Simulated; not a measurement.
A run. Input:

Input:
```yaml
crystal:
  lattice:
    - [3.7575698515, 0.0, 0.0]
    - [0.0, 3.7575698515, 0.0]
    - [0.0, 0.0, 8.2915516245]
  atoms:
    - { symbol: Lu, position: [0.0, 0.5, 0.3652882586] }
    - { symbol: Lu, position: [0.5, 0.0, 0.6347117414] }
    - { symbol: Br, position: [0.5, 0.0, 0.1673398806] }
    - { symbol: Br, position: [0.0, 0.5, 0.8326601194] }
    - { symbol: O, position: [0.0, 0.0, 0.5] }
    - { symbol: O, position: [0.5, 0.5, 0.5] }
kpoints:
  mp_grid: { grid: [7, 7, 4] }
hamiltonian:
  xc: pbe
  dispersion: d3bj
  pseudopotentials: { kind: paw }
scf:
  occupations: { method: fixed }
elastic: { mode: relaxed_ion, stencil: two_point, amplitude: 0.005, f_tol: 0.0005 }
```

Output (shortened):

```
Pseudopotential: Lu, paw, valence charge 25
Pseudopotential: Br, paw, valence charge 7
Pseudopotential: O, paw, valence charge 6
Functional definition: PBE
Crystal: 6 atoms, lattice volume = 117.071 Å³
Basis set: ecut = 420 eV, 2299 PW (Γ), exchange–correlation on 54×54×120 points (8 copies of the dense FFT grid, shifted against one another)
Bands: 46, of which v1, the nominal top of the filled ones, is band 38 counted from 1 (37 counted from 0)
Symmetry: 16 space group operations
Space group: P4/nmm (ITA 129), of the structure as read, at distance tolerance 4.9e-5 Å
k-points: 30 of 196
SCF 1 converged in 13 iterations: F = -36179.549415 eV  dr2 = 4.80e-14
relax step   1: F+E_penalty+E_count = -36179.54941496 eV  Δ(F+E_penalty+E_count) = +0.000e0 eV  max|allowed force component| = 1.201e-3 eV/Å  Δτ_max = 0.0000 Å  (13 SCF iters, accepted)
Crystal: 6 atoms, lattice volume = 117.071 Å³
SCF 2 converged in 13 iterations: F = -36179.549415 eV  dr2 = 1.71e-14
relax step   2: F+E_penalty+E_count = -36179.54941497 eV  Δ(F+E_penalty+E_count) = -1.818e-8 eV  max|allowed force component| = 1.164e-3 eV/Å  Δτ_max = 0.0004 Å  (13 SCF iters, accepted)
Crystal: 6 atoms, lattice volume = 117.071 Å³
SCF 3 converged in 9 iterations: F = -36179.549415 eV  dr2 = 1.91e-14
relax step   3: F+E_penalty+E_count = -36179.54941523 eV  Δ(F+E_penalty+E_count) = -2.608e-7 eV  max|allowed force component| = 5.744e-7 eV/Å  Δτ_max = 0.0002 Å  (9 SCF iters, accepted)
Crystal: 6 atoms, lattice volume = 117.071 Å³
SCF 4 converged in 11 iterations: F = -36179.549415 eV  dr2 = 5.62e-14
Crystal: 6 atoms, lattice volume = 116.486 Å³
Basis set: ecut = 420 eV, 2287 PW (Γ), exchange–correlation on 54×54×120 points (8 copies of the dense FFT grid, shifted against one another)
Symmetry: 8 space group operations
k-points: 48 of 196
SCF 5 converged in 14 iterations: F = -36179.547761 eV  dr2 = 9.18e-14
relax step   1: F+E_penalty+E_count = -36179.54776122 eV  Δ(F+E_penalty+E_count) = +0.000e0 eV  max|allowed force component| = 6.372e-2 eV/Å  Δτ_max = 0.0000 Å  (14 SCF iters, accepted)
Crystal: 6 atoms, lattice volume = 116.486 Å³
SCF 6 converged in 13 iterations: F = -36179.548083 eV  dr2 = 1.41e-14
relax step   2: F+E_penalty+E_count = -36179.54808293 eV  Δ(F+E_penalty+E_count) = -3.217e-4 eV  max|allowed force component| = 1.450e-2 eV/Å  Δτ_max = 0.0036 Å  (13 SCF iters, accepted)
Crystal: 6 atoms, lattice volume = 116.486 Å³
SCF 7 converged in 10 iterations: F = -36179.548102 eV  dr2 = 1.18e-14
relax step   3: F+E_penalty+E_count = -36179.54810217 eV  Δ(F+E_penalty+E_count) = -1.924e-5 eV  max|allowed force component| = 6.226e-3 eV/Å  Δτ_max = 0.0009 Å  (10 SCF iters, accepted)
Crystal: 6 atoms, lattice volume = 116.486 Å³
SCF 8 converged in 10 iterations: F = -36179.548107 eV  dr2 = 3.28e-14
relax step   4: F+E_penalty+E_count = -36179.54810693 eV  Δ(F+E_penalty+E_count) = -4.763e-6 eV  max|allowed force component| = 1.139e-4 eV/Å  Δτ_max = 0.0007 Å  (10 SCF iters, accepted)
Crystal: 6 atoms, lattice volume = 116.486 Å³
SCF 9 converged in 8 iterations: F = -36179.548107 eV  dr2 = 4.19e-14
Crystal: 6 atoms, lattice volume = 117.657 Å³
SCF 10 converged in 15 iterations: F = -36179.547801 eV  dr2 = 5.50e-15
[...]
Crystal: 6 atoms, lattice volume = 117.070 Å³
SCF 28 converged in 13 iterations: F = -36179.548993 eV  dr2 = 9.27e-14
relax step   1: F+E_penalty+E_count = -36179.54899322 eV  Δ(F+E_penalty+E_count) = +0.000e0 eV  max|allowed force component| = 4.964e-2 eV/Å  Δτ_max = 0.0000 Å  (13 SCF iters, accepted)
Crystal: 6 atoms, lattice volume = 117.070 Å³
SCF 29 converged in 12 iterations: F = -36179.549312 eV  dr2 = 2.09e-14
relax step   2: F+E_penalty+E_count = -36179.54931239 eV  Δ(F+E_penalty+E_count) = -3.192e-4 eV  max|allowed force component| = 3.152e-3 eV/Å  Δτ_max = 0.0064 Å  (12 SCF iters, accepted)
Crystal: 6 atoms, lattice volume = 117.070 Å³
SCF 30 converged in 11 iterations: F = -36179.549314 eV  dr2 = 2.27e-14
relax step   3: F+E_penalty+E_count = -36179.54931448 eV  Δ(F+E_penalty+E_count) = -2.093e-6 eV  max|allowed force component| = 1.255e-3 eV/Å  Δτ_max = 0.0009 Å  (11 SCF iters, accepted)
Crystal: 6 atoms, lattice volume = 117.070 Å³
SCF 31 converged in 10 iterations: F = -36179.549315 eV  dr2 = 1.61e-14
relax step   4: F+E_penalty+E_count = -36179.54931466 eV  Δ(F+E_penalty+E_count) = -1.746e-7 eV  max|allowed force component| = 9.446e-4 eV/Å  Δτ_max = 0.0004 Å  (10 SCF iters, accepted)
Crystal: 6 atoms, lattice volume = 117.070 Å³
SCF 32 converged in 9 iterations: F = -36179.549315 eV  dr2 = 3.16e-14
relax step   5: F+E_penalty+E_count = -36179.54931480 eV  Δ(F+E_penalty+E_count) = -1.445e-7 eV  max|allowed force component| = 1.267e-5 eV/Å  Δτ_max = 0.0001 Å  (9 SCF iters, accepted)
Crystal: 6 atoms, lattice volume = 117.070 Å³
SCF 33 converged in 8 iterations: F = -36179.549315 eV  dr2 = 2.36e-14
Crystal: 6 atoms, lattice volume = 117.070 Å³
Basis set: ecut = 420 eV, 2295 PW (Γ), exchange–correlation on 54×54×120 points (8 copies of the dense FFT grid, shifted against one another)
SCF 34 converged in 13 iterations: F = -36179.548971 eV  dr2 = 7.27e-14
relax step   1: F+E_penalty+E_count = -36179.54897109 eV  Δ(F+E_penalty+E_count) = +0.000e0 eV  max|allowed force component| = 1.001e-4 eV/Å  Δτ_max = 0.0000 Å  (13 SCF iters, accepted)
Crystal: 6 atoms, lattice volume = 117.070 Å³
SCF 35 converged in 9 iterations: F = -36179.548971 eV  dr2 = 6.28e-14
Crystal: 6 atoms, lattice volume = 117.070 Å³
SCF 36 converged in 14 iterations: F = -36179.548971 eV  dr2 = 4.51e-15
relax step   1: F+E_penalty+E_count = -36179.54897109 eV  Δ(F+E_penalty+E_count) = +0.000e0 eV  max|allowed force component| = 1.001e-4 eV/Å  Δτ_max = 0.0000 Å  (14 SCF iters, accepted)
Crystal: 6 atoms, lattice volume = 117.070 Å³
SCF 37 converged in 10 iterations: F = -36179.548971 eV  dr2 = 1.93e-16
SCF converged after 11 iterations
Stability not checked: this state was not tested for a lower state beside it, because too few of the mixer's solves of this state at the end of the SCF gave a …
Free energy (F): -36179.549415 eV
Harris-Foulkes:  -36179.549415 eV  (|F-HF|=7.28e-12)
Internal energy: -36179.549415 eV  (E = F + TS)
E sigma→0 (E₀):  -36179.549415 eV
Fermi energy:    8.343714 eV
--- Per-component energies (eV) ---
  E_band       = -112.390433
  E_kinetic    = 1459.681640
  E_local      = -21122.243339  (includes V_loc(G=0)·N_el)
  E_nonlocal   = 1390.444112
  E_hartree    = 9232.454805
  E_xc         = -1116.956163
  E_vxc        = -917.472226  (∫ρ·V_xc dr)
  E_paw        = -19557.673699  (= ΣΔE_a)
  E_vpaw       = 612.284763  (= ΣTr[D̂ρ^β])
  E_aug_tail   = 0.004994  (compensation charges beyond the density's cutoff)
  E_ewald      = -6463.698098
  E_disp       = -1.563665  (pairwise vdW)
  E_smearing   =  0.000000  (= −TS)
  E_closure    = 0.000000  (closes the sum)
  Σ components = -36179.549415   (vs F -36179.549415, Δ=0.00e0)
--- Forces (eV/Å), atoms counted from 1 ---
  atom   1  Lu     0.00000000     0.00000000     0.00000004
  atom   2  Lu     0.00000000     0.00000000    -0.00000004
  atom   3  Br     0.00000000     0.00000000     0.00000002
  atom   4  Br     0.00000000     0.00000000    -0.00000002
  atom   5  O      0.00000000     0.00000000     0.00000000
  atom   6  O      0.00000000     0.00000000     0.00000000
  max |Σ_I F_I| component: 0.00e0 eV/Å
--- Stress (GPa, compression-positive) ---
       -0.001867       0.000000       0.000000
        0.000000      -0.001867       0.000000
        0.000000       0.000000      -0.002149
  P = ⅓ Tr σ = -0.0020 GPa (-0.020 kbar)
--- Band table (eV; the first three rows and the last of 30) ---
  k-point 0: bands = ["-45.5213", "-45.4969", "-16.7066", "-16.2762", "-16.2762", "-16.2574", "-16.1176", "-16.1176", "-8.3643", "-7.8043", "-5.2104", "-5.0095", "4.1666", "4.8303", "4.8303", "5.2979", "5.5922", "5.5922", "5.6177", "5.8021", "5.8108", …
  k-point 1: bands = ["-45.5213", "-45.4969", "-16.7065", "-16.2762", "-16.2762", "-16.2575", "-16.1176", "-16.1176", "-8.3628", "-7.8043", "-5.2574", "-4.9613", "4.0543", "4.8306", "4.8306", "5.2978", "5.5909", "5.5909", "5.6841", "5.7924", "5.8021", …
  k-point 2: bands = ["-45.5213", "-45.4969", "-16.7064", "-16.2761", "-16.2761", "-16.2576", "-16.1176", "-16.1176", "-8.3613", "-7.8043", "-5.2926", "-4.9249", "3.9593", "4.8312", "4.8312", "5.2980", "5.5895", "5.5895", "5.7344", "5.7678", "5.8021", …
  k-point 29: bands = ["-45.5019", "-45.5007", "-16.7076", "-16.6894", "-16.3690", "-16.3551", "-16.2152", "-16.2130", "-7.4775", "-7.4496", "-4.7307", "-4.7164", "4.0216", "4.1312", "5.3834", "5.4160", "5.5523", "5.5826", "5.6188", "5.6444", "5.7850", …
--- Elastic constants: 4 strain directions × 2 members + reference (group order 16) ---
  dense FFT box of the reference and of every strained cell: 27×27×60
  strains applied: 11, 33, 23, 12; error gains …
  pairwise dispersion correction: d3bj (s6 = 1.0, s8 = 0.7875, a1 = 0.4289, a2_bohr = 4.4407), with the weights of each atom's references fixed at the …
  reference relaxed by the batch: 3 steps …
  largest displacement 2.1e-4 Å; the constants are those of the deck's cell at these positions:
  atoms:
    - { symbol: Lu, position: [0.0, 0.49999999999999994, 0.36528562834282835] }
    - { symbol: Lu, position: [0.49999999999999994, 0.0, 0.6347143716571715] }
    - { symbol: Br, position: [0.49999999999999994, 0.0, 0.16736565737188058] }
    - { symbol: Br, position: [0.0, 0.49999999999999994, 0.8326343426281193] }
    - { symbol: O, position: [0.0, 0.0, 0.5] }
    - { symbol: O, position: [0.49999999999999994, 0.49999999999999994, 0.5] }
  C = ∂σ_k/∂η_j (tension-positive GPa; Voigt order 11 22 33 23 13 12):
       149.302     39.901     15.970      0.000      0.000      0.000
        39.901    149.302     15.970      0.000      0.000      0.000
        15.968     15.968     28.022      0.000      0.000      0.000
         0.000      0.000      0.000     14.505      0.000      0.000
         0.000      0.000      0.000      0.000     14.505      0.000
         0.000      0.000      0.000      0.000      0.000     52.140
  reference stress σ⁰ (GPa):      0.002      0.002      0.002      0.000      0.000      0.000
  moduli (Voigt/Reuss/Hill, GPa): K = 52.26/26.42/39.34   G = 33.22/20.77/26.99   E = 65.90   ν = 0.221
  mechanically stable: yes (min eigenvalue of sym C = 14.51 GPa)
  strain η (Voigt 11):  stress-route row diagonal C_11 = 149.30 GPa, energy-path curvature d²(F+E_count+ΔE)/dδ²/Ω₀ = 149.03 GPa
         δ    σ_11 (GPa)             F (eV)   n_scf  n_hpsi   n_pw
    -5.000e-3      -0.7537      -36179.5481069       8   39153   2294   relax 4 steps, max|allowed force component| 1.14e-4 eV/Å
     5.000e-3       0.7394      -36179.5481254       8   40443   2318   relax 3 steps, max|allowed force component| 1.47e-5 eV/Å
  strain η (Voigt 33):  stress-route row diagonal C_33 = 28.02 GPa, energy-path curvature d²(F+E_count+ΔE)/dδ²/Ω₀ = 27.96 GPa
         δ    σ_33 (GPa)             F (eV)   n_scf  n_hpsi   n_pw
    -5.000e-3      -0.1423      -36179.5492454       8   24526   2300   relax 3 steps, max|allowed force component| 3.00e-6 eV/Å
     5.000e-3       0.1379      -36179.5491555       8   25318   2331   relax 3 steps, max|allowed force component| 2.12e-5 eV/Å
  strain η (Voigt 23):  stress-route row diagonal C_44 = 14.51 GPa, energy-path curvature d²(F+E_count+ΔE)/dδ²/Ω₀ = 14.52 GPa
         δ    σ_23 (GPa)             F (eV)   n_scf  n_hpsi   n_pw
    -5.000e-3      -0.0725      -36179.5493148       8   50691   2306   relax 5 steps, max|allowed force component| 2.07e-4 eV/Å
     5.000e-3       0.0725      -36179.5493148       8   50309   2306   relax 5 steps, max|allowed force component| 1.27e-5 eV/Å
  strain η (Voigt 12):  stress-route row diagonal C_66 = 52.14 GPa, energy-path curvature d²(F+E_count+ΔE)/dδ²/Ω₀ = 52.18 GPa
         δ    σ_12 (GPa)             F (eV)   n_scf  n_hpsi   n_pw
    -5.000e-3      -0.2607      -36179.5489711       9   41000   2304   relax 1 steps, max|allowed force component| 1.00e-4 eV/Å
     5.000e-3       0.2607      -36179.5489711      10   44730   2304   relax 1 steps, max|allowed force component| 1.00e-4 eV/Å
```

Cost: around 15 core-minutes (rough) on shared cores.

A phase with this formula and space group has been measured at room temperature (as given in COD 2214421: Acta Crystallographica Section E 63, i156 (2007)). The cell was relaxed with PBE+D3(BJ) under the symmetry of its start; of distortions, only those at the zone centre were tested. Spin–orbit coupling is left out wherever it is not named.

Potentials: the later of the program's two PAW sets.

The program is a plane-wave DFT code.
